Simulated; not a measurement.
Isomers of C3H3F3, relaxed with PBE0-D4/def2-TZVP; electronic energies, one conformer each and not always the lowest. Functionals use def2-TZVPP; CBS adds triple-zeta CCSD(T) − MP2 to the MP2 limit of def2-TZVPP and def2-QZVPP.

(1) Order them by energy at frozen-core CCSD(T)/CBS, lowest first. (An estimate is asked.)
A. `F/C=C(\F)CF`
B. `F[C@H]1[C@H](F)[C@H]1F`
C. `C=C(F)C(F)F`
D. `FCC=C(F)F`
E. `FC1CC1(F)F`
F. `CC(F)=C(F)F`
G. `C=CC(F)(F)F`

(2) How do r2SCAN-D4, B3LYP, PBE-D4, B2PLYP place them (kJ/mol, against `C=CC(F)(F)F`)? (Estimate.)

Results:

(1) G (0.0 kJ/mol), C (55.7 kJ/mol), D (70.8 kJ/mol), F (82.7 kJ/mol), A (104.9 kJ/mol), E (124.3 kJ/mol), B (162.8 kJ/mol).

(2) The program gave:
```tsv
isomer	r2SCAN-D4	B3LYP	PBE-D4	B2PLYP
`CC(F)=C(F)F`	72.6	68.4	59.7	76.6
`C=C(F)C(F)F`	54.5	48.2	47.2	52.4
`FC1CC1(F)F`	113.7	119.1	102.7	122.4
`F/C=C(\F)CF`	104.2	92.4	91.4	100.4
`FCC=C(F)F`	64.5	57.9	53.2	64.2
`F[C@H]1[C@H](F)[C@H]1F`	156.0	154.7	141.0	160.0
```

B3LYP here is the variant with VWN-RPA as its local correlation; programs differ in this.

Wall times of runs on species here (9 atoms): PBE-D4/def2-TZVPP single point (7 runs), 1.5 to 2.1 s each; CCSD(T)/def2-TZVPP single point (7 runs), 90 s to 3.1 min each. They ran on 4 threads of various Arm Neoverse and Intel Xeon processors. The hosts were shared, so the times are rough. The program was a development build.
